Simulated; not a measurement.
## Nudged elastic band run: CH₄BF

Input file:

```yaml
crystal:
  periodic: [false, false, false]
  atoms:
    - { symbol: B, position_ang: [-0.722509, 0.111374, -0.532499] }
    - { symbol: C, position_ang: [0.531302, -0.077851, 0.362183] }
    - { symbol: F, position_ang: [0.682325, -1.349014, 0.917998] }
    - { symbol: H, position_ang: [-1.504904, -0.771589, -0.726031] }
    - { symbol: H, position_ang: [-0.884957, 1.189663, -1.031659] }
    - { symbol: H, position_ang: [0.517952, 0.665566, 1.181493] }
    - { symbol: H, position_ang: [1.442091, 0.163951, -0.217284] }
basis:
  gaussian: { orbitals: "6-31G*" }
hamiltonian:
  xc: r2scan
  dispersion: d4
neb:
  order_check: false
  images: 7
  f_tol: 0.03
  max_iterations: 60
  initial_path: idpp
  spring: { min: 2.0, max: 10.0 }
  final_atoms:
    - { symbol: B, position_ang: [-0.72245727, 0.11124349, -0.53271198] }
    - { symbol: C, position_ang: [0.5307838, -0.07774114, 0.36270924] }
    - { symbol: F, position_ang: [0.68638162, -1.35121262, 0.91226372] }
    - { symbol: H, position_ang: [-0.8901352, 1.19293314, -1.02299763] }
    - { symbol: H, position_ang: [-1.49914614, -0.77460192, -0.73579214] }
    - { symbol: H, position_ang: [0.51470622, 0.66136726, 1.18564177] }
    - { symbol: H, position_ang: [1.44116697, 0.1701118, -0.21491198] }
```

Run as:

```bash
$ dft run input.yaml --threads 1 --pin off --max-ram 2048MiB --backend cpu --events-out ev --progress --plain --runs-dir out
```

Output, in part (warnings, iteration lines, the closing report on the highest movable image, with atoms numbered from 0):

```
NEB end point (image 0): max|allowed force component| = 2.723e-3 eV/Å (the criterion of neb.relax_end_points is 1.000e-2)
NEB end point (image 8): max|allowed force component| = 6.452e-3 eV/Å (the criterion of neb.relax_end_points is 1.000e-2)
NEB iter   1: max|band force component| = 1.798e0 eV/Å  barrier→ = 0.5190 eV  barrier← = 0.5190 eV  Δτ_max = 0.1427 Å  (217 SCF iters)
NEB iter   2: max|band force component| = 6.779e-1 eV/Å  barrier→ = 0.3602 eV  barrier← = 0.3602 eV  Δτ_max = 0.2000 Å  (185 SCF iters)
NEB iter   3: max|band force component| = 1.480e0 eV/Å  barrier→ = 0.3667 eV  barrier← = 0.3667 eV  Δτ_max = 0.1011 Å  (199 SCF iters)
NEB iter   4: max|band force component| = 8.936e-1 eV/Å  barrier→ = 0.2959 eV  barrier← = 0.2959 eV  Δτ_max = 0.0760 Å  (193 SCF iters)
NEB iter   5: max|band force component| = 4.557e-1 eV/Å  barrier→ = 0.2605 eV  barrier← = 0.2605 eV  CI = image 5  Δτ_max = 0.0733 Å  (196 SCF iters)
NEB iter   6: max|band force component| = 2.153e-1 eV/Å  barrier→ = 0.2574 eV  barrier← = 0.2574 eV  CI = image 5  Δτ_max = 0.0148 Å  (193 SCF iters)
NEB iter   7: max|band force component| = 4.411e-2 eV/Å  barrier→ = 0.2568 eV  barrier← = 0.2568 eV  CI = image 5  Δτ_max = 0.0060 Å  (202 SCF iters)
NEB iter   8: max|band force component| = 1.366e-2 eV/Å  barrier→ = 0.2568 eV  barrier← = 0.2568 eV  CI = image 5  Δτ_max = 0.0000 Å  (383 SCF iters)
Total energy: -4491.37924042 eV, -165.0551427192 hartree
Atom 0 at    -0.725951     0.168160    -0.507106 Å, force     0.000480     0.002133    -0.003231 eV/Å
Atom 1 at     0.528481     0.020282     0.444634 Å, force     0.002082     0.002279     0.004030 eV/Å
Atom 2 at     0.935791    -1.269658    -0.004933 Å, force     0.000955    -0.000392    -0.000129 eV/Å
Atom 3 at    -1.850030     0.107082    -0.097404 Å, force    -0.000346    -0.000467     0.000659 eV/Å
Atom 4 at    -0.519654     0.241223    -1.683177 Å, force    -0.000666    -0.000615     0.001083 eV/Å
Atom 5 at     0.336304    -0.057905     1.521220 Å, force    -0.000001    -0.000405    -0.001790 eV/Å
Atom 6 at     1.356359     0.722915     0.280967 Å, force    -0.002505    -0.002532    -0.000622 eV/Å
Dipole moment:    -0.017941     0.295602     0.157847 e Å
```

The run converged. The profile has 2 maxima (images 3, 5) with wells between them (image 4): this band takes more than one step, which may be the mechanism or a detour left from its start path. Another band between the same ends (7 images) ends at a top of the same energy, where a vibrational analysis finds 1 clearly imaginary mode.

Final band (atoms are numbered from 1 in the order of the input):

```
image  path coordinate (Å)  energy (eV)  dihedral H5–B1–C2–F3 (°)
    0                 0.00        0.000                      -180
    1                 0.76        0.118                      -147
    2                 1.23        0.235                      -122
    3                 1.67        0.249                      -100
    4                 2.11        0.223                       -82
    5                 2.55        0.257                       -66
    6                 2.92        0.216                       -51
    7                 3.34        0.102                       -33
    8                 4.05        0.000                         0
```

The run took 51 s on 1 thread of Intel(R) Xeon(R) 6975P-C (Granite Rapids) (shared host), peak memory 0.11 GiB.
